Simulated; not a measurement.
Worked example: C2H3F3 + C4H9O → C2H3F2 + C4H9FO

Species: C2H3F3 `FCC(F)F`, singlet; C4H9O `[CH2]COCC`, doublet; C2H3F2 `[CH2]C(F)F`, doublet; C4H9FO `CCOCCF`, singlet. A radical takes F: the energy is the difference in strength between two C–F bonds in different surroundings.

Shapes, held fixed at every level: PBE0-D4/def2-TZVP. Flexible molecules stand in one conformer, not always the lowest. Programs: an electronic-structure code. Electronic energies: no zero-point or thermal term.

At CCSD(T)/CBS estimate; 1 Eh = 2625.50 kJ/mol:

| species | energy (Eh) |
| --- | --- |
| C2H3F3 | -377.271383 |
| C4H9O | -232.714055 |
| C2H3F2 | -277.417996 |
| C4H9FO | -332.572611 |

Q: Work out ΔE of the reaction at this level.

A: 
1. Products less reactants: (-277.417996) + (-332.572611) − [(-377.271383) + (-232.714055)] = -0.005169 Eh = -13.6 kJ/mol.

Other levels give -22.2 (HF/def2-TZVPP) to -8.4 kJ/mol (PBE-D4/def2-TZVPP). No measured value is set beside it here. Open shells run unrestricted. The CBS estimate extrapolates MP2 from def2-TZVPP and def2-QZVPP and adds CCSD(T) − MP2 in the triple-zeta set, cores frozen.

Cost: 23 of the runs behind this (inputs of 7 to 15 atoms) took 1.4 s to 6.7 min of wall time each (median 7 s), on 2 to 8 threads of AMD EPYC 7R13 or Arm Neoverse V1 (where recorded), plus one NVIDIA H100 GPU for 6 of the runs. Some hosts and some GPUs were shared with other jobs. The program was a development build.
